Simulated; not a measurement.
`[OH][AlH][AlH2]`. Total charge 0; spin multiplicity 1.

Cartesian coordinates in Å:
```
O 1.003 -1.239 -1.233
Al 0.449 0.299 -0.746
Al -0.975 0.262 1.413
H 1.541 -1.376 -2.013
H 0.862 1.547 -1.655
H -0.320 0.424 2.858
H -2.559 0.084 1.376
```

Problem. What are the harmonic wavenumbers in cm⁻¹ at PBE0-D4/def2-TZVP (finite differences of forces, unscaled)? (Best estimate.)

Solution. The program gave: 81, 120, 276, 343, 410, 489, 514, 579, 705, 778, 846, 1863, 1889, 1893, 3940.

Problem. Is this a minimum?

Solution. Yes, all 15 modes are real.

Problem. Give the ideal-gas thermochemistry at 298.15 K and 1 bar (rigid rotor, harmonic oscillator; point group Cs, symmetry number 1).

Solution. Zero-point energy 88.1 kJ/mol; H(298) − E = 107.1 kJ/mol; entropy 323.2 J/(mol·K), of which translation 162.5, rotation 105.6, vibration 55.0; G(298) − E = 10.7 kJ/mol. Modes under 100 cm⁻¹ are hindered rotations or soft bends, so the harmonic entropy is rough.

Problem. And at 400, 500, 600, 800 and 1000 K?

Solution. 
| T (K) | H − E (kJ/mol) | S (J/mol/K) | G − E (kJ/mol) |
| --- | --- | --- | --- |
| 400 | 117.3 | 352.4 | -23.7 |
| 500 | 128.2 | 376.8 | -60.2 |
| 600 | 139.9 | 398.1 | -99.0 |
| 800 | 164.8 | 433.9 | -182.3 |
| 1000 | 191.3 | 463.4 | -272.1 |

Problem. Rotational constants (cm⁻¹)?

Solution. 0.6331, 0.09503, 0.08573.

Wall-clock times of runs on this molecule (7 atoms): PBE0-D4/def2-TZVP relaxation, 21 s; PBE0-D4/def2-TZVP vibrational analysis, 55 s. They ran on 2 threads of Arm Neoverse V2. The hosts were shared, so the times are rough. The program was a development build.
